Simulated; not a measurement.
Cubic perovskite KNbO₃ (cubic high-temperature phase): LDA at its full settings (plane-wave cutoff 520 eV, 8×8×8 k mesh, Fermi–Dirac smearing 0.01 eV, no spin polarisation, scalar-relativistic PAW data made under PBE) and at cheaper ones, in a cell of 5 atoms with Γ-centred meshes.

```
level and setting             lattice constant a (Å)  bulk modulus (GPa)
----------------------------  ----------------------  ------------------
LDA                                   3.954                 205
LDA (Γ point alone)                   4.358                82.0
LDA (2×2×2 k mesh)                        ?                   ?
LDA (4×4×4 k mesh)                    3.954                 205
```

### Question
Complete the blanks.

### Answer

- LDA (2×2×2 k mesh), lattice constant a (Å): 3.966
- LDA (2×2×2 k mesh), bulk modulus (GPa): 202

Largest shifts from the full settings: lattice constant a +10.2 % (LDA (Γ point alone)); bulk modulus -60 % (LDA (Γ point alone)).

Caveats: the relaxation could not lower the start's symmetry, so the cell can be a saddle point above a distorted one (LDA, LDA (Γ point alone), LDA (2×2×2 k mesh), LDA (4×4×4 k mesh)). The program's density-functional and Hartree–Fock values are scalar-relativistic unless marked +SOC, with PAW data made under PBE.

Run with cheap settings on purpose, which may leave them unconverged: LDA (2×2×2 k mesh), LDA (4×4×4 k mesh), LDA (Γ point alone).
